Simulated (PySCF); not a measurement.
The vertical singlet excitations below were computed for one of the candidates. Method: PySCF 2.14.0, density-fitted response routines, TDDFT PBE0/def2-SVPD, vertical, gas phase, core orbitals frozen in the response. Geometries: GFN2-xTB, one conformer each.

```csv
state,E (eV),f
S1,2.59,0.0000
S2,5.54,0.192
S3,6.09,0.056
S4,6.15,0.0007
S5,6.72,0.030
S6,6.79,0.034
```

Task: Which candidate is it? All have the formula C4H7FS.
A. `C[C@@H]1CS[C@@H]1F`
B. `CC[C@@H]1S[C@H]1F`
C. `F[C@@H]1CCCS1`
D. `C[C@@H]1S[C@@H]1CF`
E. `CC(=S)[C@H](C)F`

Result: E. Its S1, at 2.59 eV, is the lowest among the candidates; the nearest of the others has S1 at 4.91 eV. S1 is HOMO→LUMO (100%). S1 has the pattern of n→π* at C=S. At the same level the other candidates give, for their lowest levels:
- `F[C@@H]1CCCS1`: 5.52 eV (f 0.001); 6.24 eV (f 0.022); 6.78 eV (f 0.010); 6.90 eV (f 0.020); 7.34 eV (f 0.007); T1 5.02 eV; HOMO -6.78, LUMO 0.42 eV
- `C[C@@H]1CS[C@@H]1F`: 4.97 eV (f 0.001); 6.35 eV (f 0.028); 6.44 eV (f 0.015); 6.89 eV (f 0.029); 7.12 eV (f 0.025); T1 4.46 eV; HOMO -6.90, LUMO -0.16 eV
- `CC[C@@H]1S[C@H]1F`: 5.10 eV (f 0.000); 6.51 eV (f 0.007); 6.80 eV (f 0.044); 6.86 eV (f 0.024); 7.34 eV (f 0.023); T1 4.64 eV; HOMO -7.01, LUMO -0.13 eV
- `C[C@@H]1S[C@@H]1CF`: 4.91 eV (f 0.000); 6.27 eV (f 0.018); 6.39 eV (f 0.045); 6.81 eV (f 0.027); 7.22 eV (f 0.012); T1 4.45 eV; HOMO -6.82, LUMO -0.16 eV

Conformer computed: `[CH3:1][C:2](=[S:3])[C@H:4]([CH3:5])[F:6]`: C1–C2–C4–C5 108°.
Triplets come from the Tamm–Dancoff approximation.

Without π bonds the low states may be Rydberg-like; a valence basis with one diffuse set may place them up to an eV too high.

Run times: 5 timed runs behind this (TDDFT PBE0/def2-SVPD; inputs of 13 atoms) took 12 to 55 s of wall time each (median 26 s), on one thread of various AMD EPYC, Arm Neoverse and Intel Xeon processors (where recorded). Some hosts were shared, so the times are rough.
